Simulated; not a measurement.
**Si in the β-tin structure (I4₁/amd), relaxed at zero pressure: properties by level of theory**

| level (code) | lattice constant a (Å) | lattice parameter c (Å) |
|---|---|---|
| LDA | 4.760 | … |
| PBE | 4.810 | 2.658 |
| PBEsol | 4.783 | 2.627 |
| PBE-D3(BJ) | 4.758 | … |
| rVV10 | 4.815 | … |
| r²SCAN | … | … |

Question: Complete the blanks.

Answer: 
- LDA, lattice parameter c (Å): 2.617
- PBE-D3(BJ), lattice parameter c (Å): 2.609
- rVV10, lattice parameter c (Å): 2.716
- r²SCAN, lattice constant a (Å): 4.776
- r²SCAN, lattice parameter c (Å): 2.680

The program's density-functional and Hartree–Fock values are scalar-relativistic unless marked +SOC, with PAW data made under PBE.

Computed values are for the static lattice.

The β-tin structure is a high-pressure phase of silicon; at zero pressure the diamond structure is the stable one.
